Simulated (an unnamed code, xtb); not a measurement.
# Ranking isomers of C3H2S

4 gas-phase structures of C3H2S, found in a search over its isomers (lower ones may exist). Each was relaxed with GFN2-xTB:

A. `C#CC=S`, a singlet
B. `C=C=C=S`, a singlet
C. `S=C1C=C1`, a singlet
D. the triplet with the links of `C#CC=S`

Estimate their order in r2SCAN-D4/def2-SVP energy at these geometries, lowest first.

Calculated order at r2SCAN-D4/def2-SVP: B (0.000), C (0.395), A (0.448), D (1.789) eV.

Energies above the lowest of each column, in eV; the last columns are at B3LYP-D3(BJ)/6-311G** geometries and were run for some of them only (a dash: not run or not comparable):

```
structure  GFN2-xTB  HF/STO-3G  r2SCAN-D4/def2-SVP  B3LYP-D3(BJ)/6-311G**  CCSD(T)/def2-TZVPP
        B     0.000      0.287               0.000                  0.000               0.000
        C     0.559      0.565               0.395                  0.455               0.415
        A     0.172      0.234               0.448                  0.249               0.111
        D         –      0.000               1.789                      –                   –
```

CCSD(T)/def2-TZVPP puts B lowest of those it was run on; HF/STO-3G picks D. CCSD(T)/def2-TZVPP orders those it was run on as B (0.000), A (0.111), C (0.415) eV. Frequencies (B3LYP-D3(BJ)/6-311G**) were run for A, B, C alone. GFN2-xTB has no spin polarisation and isn't compared across spin states. Open shells are spin-unrestricted, some with notable spin contamination.

Programs: unnamed code, xtb 6.7.1 (Pople sets with spherical d functions).

Wall-clock times with 6 atoms in the input: unnamed code (17 runs), 0.08 to 29 s each. They ran on 2 threads of Arm Neoverse V1. The times give a sense of scale. The hosts were shared, so the times are rough. The unnamed code was a development build.
